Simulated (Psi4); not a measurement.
# SiH3S (SMILES [SiH2]S) in Psi4

Aim: the stability of the SCF solution of SiH3S.

Program for the calculation: Psi4 1.11.

**1. The system as given**

The species is SiH3S (5 atoms), meant as a doublet with charge 0. As SMILES, `[SiH2]S`. Geometry: relaxed at PBE0-D4/def2-TZVP. This is one conformer, not always the lowest.

Bond lengths: Si1–S2 2.132 Å, Si1–H3 1.492 Å, Si1–H4 1.488 Å, S2–H5 1.344 Å. Angles: Si1–S2–H5 94.7°, S2–Si1–H3 111.4°, S2–Si1–H4 105.0°, H3–Si1–H4 110.5°.

**2. The job**

File job.py:

```python
import psi4

psi4.set_memory('1600 MB')
psi4.set_num_threads(1)
psi4.set_output_file('h3ssi.out', False)

molecule = psi4.geometry("""
0 2
Si    -0.18198063    -1.31146993    -0.58449229
S      0.51608420     2.65695493    -0.55652434
H     -0.17857912    -2.37500779     2.02767613
H     -2.72177254    -1.59341707    -1.75725632
H      2.66035644     2.48366705     0.79236216
units au
symmetry c1
no_reorient
no_com
""")

options = {'reference': 'uks', 'stability_analysis': 'follow'}
psi4.set_options(options)

energy_value = psi4.energy("lc-wpbe-d4/cc-pVTZ-DK")
print('E =', round(energy_value, 9))
for k, v in sorted(psi4.core.scalar_variables().items()):
    print(f'{k:45s} {v:18.10f}')
```

Launch:

```sh
$ python job.py
```

h3ssi.out:

```text
Psi4 1.11 release
```

On the terminal:

```text
Traceback (most recent call last):
  File "job.py", line 23, in <module>
    energy_value = psi4.energy("lc-wpbe-d4/cc-pVTZ-DK")
psi4.driver.p4util.exceptions.ValidationError: Stability analysis root following is only available for unrestricted Hartree--Fock, not present UKS
```

Wall time 0.75 s (1 thread of Intel Xeon 6975P-C (Granite Rapids), shared host); peak memory 0.14 GiB.

**3. What went wrong**

The input was rejected.

The telling line is `psi4.driver.p4util.exceptions.ValidationError: Stability analysis root following is only available for unrestricted Hartree--Fock, not present UKS`. As typed, the program can't run this.
